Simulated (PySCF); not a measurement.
Donors bound to Ga(H)3. Gas-phase values, no solvent. One relaxed conformer stands for each flexible species; it need not be the lowest. Strings in code marks are SMILES.

These are ωB97X-D3(BJ)/def2-TZVP // PBE0-D3(BJ)/def2-SVP run with PySCF 2.14.0 values and carry that method's errors. All candidates: neutral, multiplicity 1. Delta-SCF ions had no search for a lower state. 

```json
{
 "vertical ionisation energy (Delta-SCF)": "10.48 eV",
 "HOMO": "-10.00 eV",
 "HOMO–LUMO gap": "12.71 eV"
}
```

### Question
Name which member has these values.
A. [Ga(H)3(pyridine)]
B. [Ga(H)3(N(CH3)3)]
C. `S`
D. `O`

### Answer
C, `S`. The others give `O`: 12.72 eV, -11.62 eV, 14.32 eV; [Ga(H)3(pyridine)]: 9.67 eV, -9.66 eV, 9.78 eV; [Ga(H)3(N(CH3)3)]: 10.00 eV, -9.95 eV, 12.19 eV
